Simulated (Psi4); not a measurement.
# MP2/aug-cc-pVDZ (density fitting, density fitting for correlation, sweep point 1) run of C2H4N+ (SMILES C#[N+]C)

What is the vertical ionisation energy of C2H4N+ at MP2/aug-cc-pVDZ (density fitting, density fitting for correlation, sweep point 1)? 

The calculation is run with Psi4 1.11.

## 1. The molecule

C2H4N+: 7 atoms, total charge +1, spin state singlet. SMILES: `C#[N+]C`. Geometry: relaxed at GFN2-xTB.

Bond lengths: C1–N2 1.141 Å, N2–C3 1.357 Å, C1–H4 1.063 Å, C3–H5 1.095 Å, C3–H6 1.095 Å, C3–H7 1.095 Å. Angles: C1–N2–C3 179.9°, N2–C1–H4 179.8°, N2–C3–H5 109.8°, N2–C3–H6 109.7°, N2–C3–H7 109.7°, H5–C3–H6 109.2°, H5–C3–H7 109.2°, H6–C3–H7 109.2°.

## 2. The energy at MP2/aug-cc-pVDZ (density fitting, density fitting for correlation, sweep point 1)

Contents of c2h4n.py:

```python
import psi4

psi4.set_memory('1600 MB')
psi4.set_num_threads(1)
psi4.set_output_file('run.log', False)

m = psi4.geometry("""
1 1
C     -1.545330    -0.383050    -0.126710
N     -0.441100    -0.109650    -0.036340
C      0.871730     0.216860     0.071000
H     -2.573580    -0.640950    -0.208920
H      1.124160     0.984090    -0.667940
H      1.075810     0.603240     1.074760
H      1.488320    -0.670540    -0.105840
symmetry c1
""")

psi4.set_options({
    'basis': 'aug-cc-pVDZ',
    'puream': True,
    'scf_type': 'df',
    'num_frozen_docc': 3,
})

e_tot = psi4.energy('mp2')
print('E =', round(e_tot, 9))
```

Launch:

```console
$ python c2h4n.py
```

run.log:

```text
h
    h
    h

    -----------------------------------------------------------------------

    Memory:     1.5 GiB
    Threads:    1
                ecpint, einsums, f̶o̶r̶t̶e̶, gauxc, gcp, g̶d̶m̶a̶, geometric, g̶p̶u̶_̶d̶f̶c̶c̶,
                i̶n̶t̶e̶g̶r̶a̶t̶o̶r̶x̶x̶, i̶p̶i̶, libefp, m̶d̶i̶, m̶p̶2̶d̶, m̶r̶c̶c̶, ooo,
                o̶p̶e̶n̶f̶e̶r̶m̶i̶o̶n̶p̶s̶i̶4̶, pcmsolver, p̶s̶i̶4̶f̶o̶c̶k̶c̶i̶, p̶s̶i̶x̶a̶s̶,
                p̶y̶e̶i̶n̶s̶u̶m̶s̶, r̶e̶s̶p̶, s̶i̶m̶i̶n̶t̶, s̶n̶s̶m̶p̶2̶,
                v̶2̶r̶d̶m̶_̶c̶a̶s̶s̶c̶f̶

   => Loading Basis Set <=

    Name: AUG-CC-PVDZ
    Role: ORBITAL
    Keyword: BASIS

         ---------------------------------------------------------
                                   SCF
                              RHF Reference
                        1 Threads,   1525 MiB Core
         ---------------------------------------------------------

[... 101 lines left out ...]
                           Total Energy        Delta E     RMS |[F,P]|
[... 3 lines left out ...]
   @DF-RHF iter   2:  -132.21478739707155   -4.79161e-02   1.54826e-03 DIIS/ADIIS
[... 2 lines left out ...]
   @DF-RHF iter   5:  -132.22868732105505   -1.07646e-04   2.66525e-05 DIIS
[... 2 lines left out ...]
   @DF-RHF iter   8:  -132.22869573865259   -6.82357e-09   1.46895e-07 DIIS
[... 2 lines left out ...]
  Energy and wave function converged.
[... 32 lines left out ...]
    Nuclear Repulsion Energy =             67.6694879701681913
[... 2 lines left out ...]
    Total Energy =                       -132.2286957389084705
[... 16 lines left out ...]
 Dipole Z            :         -0.2454514            0.1830920           -0.0623594
[... 40 lines left out ...]
	-----------------------------------------------------------
	 ==================> DF-MP2 Energies <====================
	-----------------------------------------------------------
	 Reference Energy          =    -132.2286957389084989 [Eh]
	 Singles Energy            =      -0.0000000000000000 [Eh]
	 Same-Spin Energy          =      -0.1046917047218066 [Eh]
	 Opposite-Spin Energy      =      -0.3273320564824396 [Eh]
	 Correlation Energy        =      -0.4320237612042462 [Eh]
	 Total Energy              =    -132.6607195001127479 [Eh]
	-----------------------------------------------------------
	 ================> DF-SCS-MP2 Energies <==================
	-----------------------------------------------------------
	 SCS Same-Spin Scale       =       0.3333333333333333 [-]
	 SCS Opposite-Spin Scale   =       1.2000000000000000 [-]
	 SCS Same-Spin Energy      =      -0.0348972349072689 [Eh]
	 SCS Opposite-Spin Energy  =      -0.3927984677789275 [Eh]
	 SCS Correlation Energy    =      -0.4276957026861963 [Eh]
	 SCS Total Energy          =    -132.6563914415947067 [Eh]
	-----------------------------------------------------------

	total time  =          0 seconds =       0.00 minutes
```

On the terminal:

```text
E = -132.6607195
```

It took 2.7 s on 1 thread of AMD EPYC 7B13 (Zen 3), shared host; peak memory 0.23 GiB.

## 3. Doublet [C2H4N]2+, same level

Contents of job.py:

```python
import psi4

psi4.set_memory(1600000000)
psi4.set_num_threads(1)
psi4.set_output_file('c2h4n.out', False)

m = psi4.geometry("""
2 2
C     -1.545330    -0.383050    -0.126710
N     -0.441100    -0.109650    -0.036340
C      0.871730     0.216860     0.071000
H     -2.573580    -0.640950    -0.208920
H      1.124160     0.984090    -0.667940
H      1.075810     0.603240     1.074760
H      1.488320    -0.670540    -0.105840
symmetry c1
""")

psi4.set_options({
    'reference': 'uhf',
    'puream': True,
    'scf_type': 'df',
    'num_frozen_docc': 3,
    'maxiter': 150,
})

e = psi4.energy("mp2/aug-cc-pVDZ")
print('E =', round(e, 9))
```

Launch:

```console
$ python job.py
```

c2h4n.out:

```text
Psi4 1.11 release

   => Loading Basis Set <=

    Name: AUG-CC-PVDZ
    Role: ORBITAL
    Keyword: BASIS

         ---------------------------------------------------------
                                   SCF
                              UHF Reference
                        1 Threads,   1525 MiB Core
         ---------------------------------------------------------

  ==> Geometry <==

    Molecular point group: c1
    Full point group: C1

    Geometry (in Angstrom), charge = 2, multiplicity = 2:

[... 100 lines left out ...]
   @DF-UHF iter   4:  -131.53408827385951   -1.14786e-03   1.16565e-04 ADIIS/DIIS
[... 7 lines left out ...]
   @DF-UHF iter  12:  -131.53448135535493   -1.31601e-06   2.65824e-06 DIIS
[... 7 lines left out ...]
   @DF-UHF iter  20:  -131.53448387719635   -3.35415e-07   1.25283e-06 DIIS
[... 7 lines left out ...]
   @DF-UHF iter  28:  -131.53449855396110   -3.81230e-07   2.31081e-06 DIIS
[... 7 lines left out ...]
   @DF-UHF iter  36:  -131.53449898059219   -2.66027e-11   1.19718e-08 DIIS
[... 45 lines left out ...]
    Final Occupation by Irrep:
[... 39 lines left out ...]
 Dipole Z            :         -0.0106087            0.1830920            0.1724833
[... 31 lines left out ...]
	-----------------------------------------------------------
	 ==================> DF-MP2 Energies <====================
	-----------------------------------------------------------
	 Reference Energy          =    -131.5344989806081060 [Eh]
	 Singles Energy            =      -0.0000000000000000 [Eh]
	 Same-Spin Energy          =      -0.0976054356957970 [Eh]
	 Opposite-Spin Energy      =      -0.2987352699638450 [Eh]
	 Correlation Energy        =      -0.3963407056596420 [Eh]
	 Total Energy              =    -131.9308396862677455 [Eh]
	-----------------------------------------------------------
	 ================> DF-SCS-MP2 Energies <==================
	-----------------------------------------------------------
	 SCS Same-Spin Scale       =       0.3333333333333333 [-]
	 SCS Opposite-Spin Scale   =       1.2000000000000000 [-]
	 SCS Same-Spin Energy      =      -0.0325351452319323 [Eh]
	 SCS Opposite-Spin Energy  =      -0.3584823239566139 [Eh]
	 SCS Correlation Energy    =      -0.3910174691885463 [Eh]
	 SCS Total Energy          =    -131.9255164497966462 [Eh]
	-----------------------------------------------------------

	total time  =          0 seconds =       0.00 minutes
```

On the terminal:

```text
E = -131.930839686
```

Wall time 4.2 s (1 thread of AMD EPYC 7B13 (Zen 3), shared host); peak memory 0.23 GiB.

## 4. What came out

At MP2/aug-cc-pVDZ (density fitting, density fitting for correlation, sweep point 1), 3 core orbitals frozen:

```
                                                                     quantity          value
                                                 singlet C2H4N+: total energy  -132.66072 Eh
                          singlet C2H4N+: HOMO energy (Hartree–Fock orbitals)      -19.95 eV
                          singlet C2H4N+: LUMO energy (Hartree–Fock orbitals)       -3.17 eV
                        singlet C2H4N+: HOMO–LUMO gap (Hartree–Fock orbitals)       16.78 eV
                  singlet C2H4N+: correlation energy (3 core orbitals frozen)     -432.0 mEh
                                              doublet [C2H4N]2+: total energy  -131.93084 Eh
doublet [C2H4N]2+: HOMO energy (Hartree–Fock orbitals) (highest over α and β)      -27.79 eV
 doublet [C2H4N]2+: LUMO energy (Hartree–Fock orbitals) (lowest over α and β)      -17.86 eV
               doublet [C2H4N]2+: correlation energy (3 core orbitals frozen)     -396.3 mEh
                                                      doublet [C2H4N]2+: ⟨S²⟩          0.776
                         vertical ionisation energy (to the doublet dication)      19.861 eV
```

The vertical ionisation energy comes to 19.86 eV (1916 kJ/mol).
